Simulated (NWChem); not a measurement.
acetic acid (C₂H₄O₂); SMILES CC(=O)O

```xyz
8

C     -0.0342     1.3883     0.0000
C      0.1062    -0.1045     0.0000
O     -1.0893    -0.7160     0.0000
O      1.1418    -0.7142     0.0000
H      0.9582     1.8512     0.0000
H     -0.6027     1.7099    -0.8848
H     -0.6027     1.7099     0.8848
H     -0.9060    -1.6682     0.0000
```
Atoms are numbered in this order, from 1.

Results from NWChem. Pople sets run with spherical d functions. STO-3G and 3-21G are far too small for this property and stand as cheap habits. Coordinates come from a PBE0/def2-SVP optimisation. Field at 589 nm.

Question: Order these runs by computing time, cheapest first, and give rough ratios: B3LYP/STO-3G; B3LYP/def2-SVP; B3LYP/def2-SVPD.

Answer: B3LYP/STO-3G (1), B3LYP/def2-SVP (5), B3LYP/def2-SVPD (20). Ratios are rough, from one shared machine; the cheapest took very roughly 6 core-seconds. What differs between the cheapest and the dearest: isotropic polarisability (bohr³) 14.4 → 34.8; anisotropy (bohr³) 9.8 → 12.0.
